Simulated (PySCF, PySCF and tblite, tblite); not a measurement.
# C3H7N: telling isomers apart by computed NMR, part 4 of 4

PySCF and tblite. Atoms count from 0. The steps go on from the part before.

### 28 Boltzmann average, isomer C: properties at PBE/IGLO-III

Job settings and geometry (Å):

```
{"job": {"study": "conf", "smiles": "NC1CC1", "search": {"seed": 5939, "n_embed": 60, "ff_keep": 14, "window": 2.5, "nmax": 6, "temps": [250, 298.15, 350], "t_ref": 298.15, "order": 0.0005}, "level": {"nmr": {"xc": "PBE", "basis": "IGLO-III"}, "alter": {"geometry": "GFN1-xTB"}, "change": "PBE/IGLO-III; GFN1-xTB geometries"}, "kind": "conf"}, "charge": 0, "multiplicity": 1}
N      1.484131    -0.202676    -0.368688
C      0.279033    -0.106435     0.418550
C     -0.737639     0.897029    -0.024145
C     -0.988054    -0.567842    -0.228214
H      1.886325    -1.127013    -0.257143
H      2.156973     0.481132    -0.039615
H      0.395602    -0.275898     1.492037
H     -0.504019     1.490532    -0.899487
H     -1.311493     1.418423     0.732414
H     -0.921073    -0.949823    -1.239475
H     -1.734361    -1.054758     0.387802
```

What it wrote:

```text
conformer  sym    E(xTB)   E(DFT)   G(298.15 K)  weight  dipole/D
    1     C1      0.000    2.288    2.072   0.0294    1.176
    2     Cs      0.889    0.000    0.000   0.9706    1.230

mean shielding (ppm) by class
class atoms           250 K   298.15 K      350 K
  0 N  0            207.809    207.748     207.66
  1 C  1            150.797    150.771    150.732
  2 C  2,3          171.583    171.555    171.515
  3 H  4,5           30.425     30.439     30.459
  4 H  6             28.776     28.784     28.797
  5 H  7,9           31.338     31.344     31.352
  6 H  8,10          31.315     31.312     31.307
```

It took 39 s on 1 thread of AMD EPYC 7B13, shared host. This counts the runs that the step sums up.

Against the first level, at 298 K (shieldings, ppm; largest changes first):

```csv
atoms,PBE0/pcSseg-1,PBE/IGLO-III,change
N0,221.2,207.7,-13.5
C1,159.4,150.8,-8.6
"C2, C3",177.1,171.6,-5.6
H6,29.24,28.78,-0.46
"H4, H5",30.56,30.44,-0.12
"H8, H10",31.33,31.31,-0.02
"H7, H9",31.36,31.34,-0.01
```

Weights: from r2SCAN/def2-TZVP energies 1: 3 %, 2: 97 %; from PBE/IGLO-III energies 1: 3 %, 2: 97 % (with a dispersion term where the level has one and the same thermal terms, so they don't follow from the SCF energies alone). Times: 37 s and 39 s.

### 29 Shieldings, isomer E, conformer 1: KT2/pcSseg-1

Job settings and geometry (Å):

```
{"job": {"xc": "KT2", "basis": "pcSseg-1", "kind": "nmr", "pop": false}, "charge": 0, "multiplicity": 1}
C      1.344563     0.301637     0.074705
N      0.167927    -0.436572     0.525030
C     -1.080231     0.292688     0.466336
C     -0.785271    -0.773117    -0.510010
H      1.116745     0.990088    -0.746658
H      2.094101    -0.418842    -0.254012
H      1.738174     0.865300     0.921054
H     -1.042300     1.328405     0.141328
H     -1.760327     0.095564     1.286831
H     -0.537161    -0.496868    -1.530748
H     -1.250795    -1.745612    -0.399819
```

What it wrote:

```text
coarse grid: 8664 points
cycle   1  E = -176.1234995850  dE =  3.586e-01  |g| = 3.570e-01  |ddm| = 2.775e+00
cycle   2  E = -176.0870008928  dE =  3.650e-02  |g| = 5.245e-01  |ddm| = 1.017e+00
cycle   3  E = -176.1603445420  dE = -7.334e-02  |g| = 9.523e-02  |ddm| = 6.355e-01
cycle   4  E = -176.1619896954  dE = -1.645e-03  |g| = 3.526e-02  |ddm| = 8.442e-02
cycle   5  E = -176.1622452354  dE = -2.555e-04  |g| = 4.937e-03  |ddm| = 2.680e-02
cycle   6  E = -176.1622499238  dE = -4.688e-06  |g| = 1.850e-03  |ddm| = 5.920e-03
final grid: 82224 points
cycle   7  E = -176.1521355334  dE = -1.433e-04  |g| = 1.155e-02  |ddm| = 3.267e-02
cycle   8  E = -176.1520840185  dE =  5.151e-05  |g| = 1.832e-02  |ddm| = 2.648e-02
cycle   9  E = -176.1521666812  dE = -8.266e-05  |g| = 2.826e-03  |ddm| = 1.805e-02
cycle  10  E = -176.1521683649  dE = -1.684e-06  |g| = 4.727e-04  |ddm| = 2.056e-03
cycle  11  E = -176.1521684145  dE = -4.956e-08  |g| = 7.184e-05  |ddm| = 3.839e-04
cycle  12  E = -176.1521684156  dE = -1.107e-09  |g| = 2.541e-05  |ddm| = 1.037e-04
cycle  13  E = -176.1521684158  dE = -1.548e-10  |g| = 6.812e-06  |ddm| = 2.432e-05
converged SCF energy = -176.1521684158

GIAO shielding tensors (ppm)
atom      isotropic    diamagn.    paramagn.     s11        s22        s33       span
  0 C      133.069     247.974    -114.905     93.059    120.886    185.260     92.201
  1 N      242.718     318.623     -75.906    156.943    262.288    308.922    151.980
  2 C      155.778     253.535     -97.757    102.702    167.976    196.655     93.953
  3 C      155.763     253.540     -97.778    102.669    167.973    196.647     93.978
  4 H       31.069      31.105      -0.036     27.892     28.198     37.118      9.226
  5 H       28.563      29.766      -1.203     24.556     25.682     35.452     10.897
  6 H       28.564      29.770      -1.206     24.557     25.682     35.453     10.896
  7 H       30.961      31.691      -0.730     25.994     29.397     37.491     11.497
  8 H       30.049      30.327      -0.278     23.824     26.630     39.692     15.868
  9 H       30.961      31.690      -0.729     25.994     29.398     37.491     11.496
 10 H       30.049      30.326      -0.277     23.824     26.630     39.692     15.868
```

Wall time 7.9 s (1 thread of AMD EPYC 7B13, shared host).

In short: HOMO -5.42 eV, LUMO 0.85 eV; dipole 1.16 D.

### 30 Single-point energy, isomer E, conformer 1: BHandHLYP/pcseg-1

The job, as its differences from that of step 29:

```diff
@@ -1,2 +1,2 @@
-{"job": {"xc": "KT2", "basis": "pcSseg-1", "kind": "nmr", "pop": false}, "charge": 0, "multiplicity": 1}
+{"job": {"xc": "BHandHLYP", "basis": "pcseg-1", "kind": "sp"}, "charge": 0, "multiplicity": 1}
 C      1.344563     0.301637     0.074705
```

What it wrote:

```text
coarse grid: 8664 points
cycle   1  E = -173.0426329637  dE =  5.951e-01  |g| = 2.257e-01  |ddm| = 3.005e+00
cycle   2  E = -173.0554168682  dE = -1.278e-02  |g| = 1.038e-01  |ddm| = 3.464e-01
cycle   3  E = -173.0571611595  dE = -1.744e-03  |g| = 6.393e-02  |ddm| = 1.521e-01
cycle   4  E = -173.0580202823  dE = -8.591e-04  |g| = 8.508e-03  |ddm| = 5.024e-02
cycle   5  E = -173.0580380802  dE = -1.780e-05  |g| = 1.879e-03  |ddm| = 1.121e-02
cycle   6  E = -173.0580390369  dE = -9.567e-07  |g| = 5.701e-04  |ddm| = 2.385e-03
final grid: 82224 points
cycle   7  E = -173.0791017039  dE = -1.165e-05  |g| = 2.858e-03  |ddm| = 9.998e-03
cycle   8  E = -173.0791025041  dE = -8.002e-07  |g| = 2.316e-03  |ddm| = 4.599e-03
cycle   9  E = -173.0791038741  dE = -1.370e-06  |g| = 1.620e-04  |ddm| = 2.029e-03
cycle  10  E = -173.0791038777  dE = -3.569e-09  |g| = 1.145e-04  |ddm| = 2.162e-04
cycle  11  E = -173.0791038805  dE = -2.741e-09  |g| = 1.181e-05  |ddm| = 9.060e-05
cycle  12  E = -173.0791038805  dE = -3.917e-11  |g| = 3.018e-06  |ddm| = 1.804e-05
converged SCF energy = -173.0791038805
```

It took 1.6 s on 1 thread of AMD EPYC 7B13, shared host.

Key values: HOMO -8.06 eV, LUMO 2.41 eV; dipole 1.42 D.

### 31 The ensemble, isomer E: properties at KT2/pcSseg-1

Job settings and geometry (Å):

```
{"job": {"study": "conf", "smiles": "CN1CC1", "search": {"seed": 5939, "n_embed": 60, "ff_keep": 14, "window": 2.5, "nmax": 6, "temps": [250, 298.15, 350], "t_ref": 298.15, "order": 0.0005}, "level": {"nmr": {"xc": "KT2", "basis": "pcSseg-1"}, "sp": {"xc": "BHandHLYP", "basis": "pcseg-1"}, "alter": {"geometry": "GFN1-xTB"}, "change": "KT2/pcSseg-1; energies BHandHLYP/pcseg-1; GFN1-xTB geometries"}, "kind": "conf"}, "charge": 0, "multiplicity": 1}
C      1.344563     0.301637     0.074705
N      0.167927    -0.436572     0.525030
C     -1.080231     0.292688     0.466336
C     -0.785271    -0.773117    -0.510010
H      1.116745     0.990088    -0.746658
H      2.094101    -0.418842    -0.254012
H      1.738174     0.865300     0.921054
H     -1.042300     1.328405     0.141328
H     -1.760327     0.095564     1.286831
H     -0.537161    -0.496868    -1.530748
H     -1.250795    -1.745612    -0.399819
```

What it wrote:

```text
conformer  sym    E(xTB)   E(DFT)   G(298.15 K)  weight  dipole/D
    1     Cs      0.000    0.000    0.000   1.0000    1.421

mean shielding (ppm) by class
class atoms           250 K   298.15 K      350 K
  0 C  0            133.069    133.069    133.069
  1 N  1            242.718    242.718    242.718
  2 C  2,3           155.77     155.77     155.77
  3 H  4,5,6         29.399     29.399     29.399
  4 H  7,8,9         30.505     30.505     30.505
```

Wall time 9.6 s (1 thread of AMD EPYC 7B13, shared host). This counts the runs that the step sums up.

Against the first level, at 298 K (shieldings, ppm; largest changes first):

```
          atoms  PBE0/pcSseg-1  KT2/pcSseg-1  change
             N1          248.2         242.7    -5.5
             C0          138.6         133.1    -5.5
         C2, C3          159.0         155.8    -3.3
H7, H8, H9, H10          30.59         30.50   -0.09
     H4, H5, H6          29.42         29.40   -0.02
```

Weights: from r2SCAN/def2-TZVP energies 1: 100 %; from BHandHLYP/pcseg-1 energies 1: 100 % (with a dispersion term where the level has one and the same thermal terms, so they don't follow from the SCF energies alone). Times: 19 s and 9.6 s.

### 32 The test of assignment

Job settings and geometry (Å):

```
{"job": {"study": "set", "relation": "constitutional isomers", "members": [{"smiles": "[CH2:1]1[CH2:2][NH:3][CH2:4]1"}, {"smiles": "[CH3:1][C@@H:2]1[CH2:3][NH:4]1"}, {"smiles": "[NH2:1][CH:2]1[CH2:3][CH2:4]1"}, {"smiles": "[CH3:1][C:2]([CH3:3])=[NH:4]"}, {"smiles": "[CH3:1][N:2]1[CH2:3][CH2:4]1"}], "charge": 0, "search": {"seed": 5939, "n_embed": 60, "ff_keep": 14, "window": 2.5, "nmax": 6, "temps": [250, 298.15, 350], "t_ref": 298.15, "order": 0.0005}, "level": {"nmr": {"xc": "PBE0", "basis": "pcSseg-1"}, "sp": {"xc": "r2SCAN", "basis": "def2-TZVP"}}, "dp4": {"C": [2.5, 10], "H": [0.15, 10]}, "second_levels": [{"nmr": {"xc": "PBE", "basis": "IGLO-III"}, "wide": true, "alter": {"geometry": "GFN1-xTB"}, "change": "PBE/IGLO-III; GFN1-xTB geometries"}, {"nmr": {"xc": "KT2", "basis": "pcSseg-1"}, "wide": true, "sp": {"xc": "BHandHLYP", "basis": "pcseg-1"}, "alter": {"geometry": "GFN1-xTB"}, "change": "KT2/pcSseg-1; energies BHandHLYP/pcseg-1; GFN1-xTB geometries"}], "kind": "set"}, "charge": 0, "multiplicity": 1}
C     -0.955624    -0.139427    -0.098404
C     -0.002920     1.060985    -0.023526
N      1.126028     0.160357    -0.271141
C      0.298346    -1.018059    -0.000640
H     -1.465622    -0.223897    -1.053521
H     -1.674607    -0.234737     0.711128
H     -0.109803     1.822779    -0.798693
H     -0.001368     1.548705     0.958346
H      1.941124     0.285134     0.317981
H      0.435231    -1.463957     0.991412
H      0.414639    -1.795214    -0.758907
```

What it wrote:

```text
isomer  G rel   conformers  SMILES
A    26.774      1   C1CNC1
B    22.106      2   C[C@@H]1CN1
C    18.586      2   NC1CC1
D     0.000      1   CC(C)=N
E    29.339      1   CN1CC1

signals of isomer C at the second level: probabilities [0.0, 0.0, 0.19234, 0.0, 0.80766]

signals of isomer E at the second level: probabilities [0.0, 0.0, 0.14806, 0.0, 0.85194]
```

The 5 candidates (constitutional isomers), with energies and dipoles from their ensembles above, at 298 K; shieldings at PBE0/pcSseg-1:

```csv
isomer,SMILES,conformers,ΔE,ΔG,μ rms (D)
A,C1CNC1,1,23.98,26.77,1.22
B,C[C@@H]1CN1,2,20.51,22.11,1.55
C,NC1CC1,2,16.73,18.59,1.24
D,CC(C)=N,1,0.00,0.00,2.31
E,CN1CC1,1,27.80,29.34,1.07
```

Energies in kcal/mol.

The signals of isomer C, computed at a second level (PBE/IGLO-III on GFN1-xTB geometries), stand in for a spectrum. The test takes 3 C values. Each candidate's shieldings are matched to them as sorted lists by a straight-line fit, or by a shift alone where signals are few or close (slope 1; a small slope inflates the errors), and the errors are weighed by Student-t tails (C: width 2.5 ppm).

```
candidate  C slope  C mean error  C largest  P(C)  P(all)
        A     1.00          11.1       16.7   0.0     0.0
        B     1.00           8.5       12.7   0.0     0.0
        C     1.00           1.4        2.0  19.2    19.2
        D     1.00          56.1       84.1   0.0     0.0
        E     1.00           0.1        0.2  80.8    80.8
```

Errors in ppm, probabilities in per cent.

The signals of isomer E, computed at a second level (KT2/pcSseg-1 on GFN1-xTB geometries), stand in for a spectrum. The test takes 3 C values. Each candidate's shieldings are matched to them as sorted lists by a straight-line fit, or by a shift alone where signals are few or close (slope 1; a small slope inflates the errors), and the errors are weighed by Student-t tails (C: width 2.5 ppm).

```csv
candidate,C slope,C mean error,C largest,P(C),P(all)
A,1.00,11.5,17.3,0.0,0.0
B,1.00,9.3,14.0,0.0,0.0
C,1.00,2.2,3.3,14.8,14.8
D,1.00,55.2,82.9,0.0,0.0
E,1.00,1.0,1.5,85.2,85.2
```

Errors in ppm, probabilities in per cent.

### 33 Outcome

What follows sums up all 4 parts.

| quantity | value |
| --- | --- |
| conformers, isomer A | 1; the first in weight is no. 1 (Cs), 100 % at 298 K |
| root-mean-square dipole, isomer A | 1.22 D |
| averaged ¹³C shifts, isomer A (PBE0/pcSseg-1) | 50.6, 21.4 ppm |
| averaged ¹H shifts, isomer A (PBE0/pcSseg-1) | 3.82, 2.26, 0.35 ppm |
| conformers, isomer B | 2; the first in weight is no. 2 (C1), 64 % at 298 K |
| root-mean-square dipole, isomer B | 1.55 D |
| averaged ¹³C shifts, isomer B (PBE0/pcSseg-1) | 25.5, 24.9, 22.8 ppm |
| averaged ¹H shifts, isomer B (PBE0/pcSseg-1) | 1.84, 1.63, 1.20, 1.08, -0.30 ppm |
| conformers, isomer C | 2; the first in weight is no. 2 (Cs), 97 % at 298 K |
| root-mean-square dipole, isomer C | 1.24 D |
| averaged ¹³C shifts, isomer C (PBE0/pcSseg-1) | 27.5, 9.8 ppm |
| averaged ¹H shifts, isomer C (PBE0/pcSseg-1) | 2.48, 1.16, 0.39, 0.36 ppm |
| conformers, isomer D | 1; the first in weight is no. 1 (Cs), 100 % at 298 K |
| root-mean-square dipole, isomer D | 2.31 D |
| averaged ¹³C shifts, isomer D (PBE0/pcSseg-1) | 177.5, 31.6, 29.5 ppm |
| averaged ¹H shifts, isomer D (PBE0/pcSseg-1) | 10.24, 2.01, 1.89 ppm |
| conformers, isomer E | 1; the first in weight is no. 1 (Cs), 100 % at 298 K |
| root-mean-square dipole, isomer E | 1.07 D |
| averaged ¹³C shifts, isomer E (PBE0/pcSseg-1) | 48.4, 27.9 ppm |
| averaged ¹H shifts, isomer E (PBE0/pcSseg-1) | 2.30, 1.12 ppm |
| lowest in free energy | isomer D |
| signals of C (PBE/IGLO-III on GFN1-xTB geometries) | best fit E, 81 % |
| signals of E (KT2/pcSseg-1 on GFN1-xTB geometries) | best fit E, 85 % |

What this shows: The search found one conformer for isomer A in the window, so the averages are its own values. Protons on O, N, S or Se exchange and bind to solvent, so their values hold for the lone molecule only. Conformer 2 leads for isomer B with 64 % at 298 K, and its share goes from 67 % at 250 K to 62 % at 350 K. xTB puts no. 1 lowest, DFT no. 2. Among conformers of isomer B over 5 %, H10 differs by 0.59 ppm, while the average moves by 0.02 ppm from 250 to 350 K. At 298 K conformer 2 holds 97 % of the ensemble for isomer C (99 % at 250 K, 95 % at 350 K). xTB puts no. 1 lowest, DFT no. 2. The search found one conformer for isomer D in the window, so the averages are its own values. The search found one conformer for isomer E in the window, so the averages are its own values. Between PBE0/pcSseg-1 and PBE/IGLO-III, N0 of isomer C changes most, by 13.5 ppm of raw shielding (the geometries differ too); the energies behind both averages, dispersion terms included where typed, rank the same conformer first. Between PBE0/pcSseg-1 and KT2/pcSseg-1, N1 of isomer E changes most, by 5.5 ppm of raw shielding (the geometries differ too). The test prefers E (81 %) although the signals are those of C. The test names the right isomer, E, with 85 %. The stand-in spectrum is computed, so it shares conformers and some errors with the candidates; a measured one would test harder.
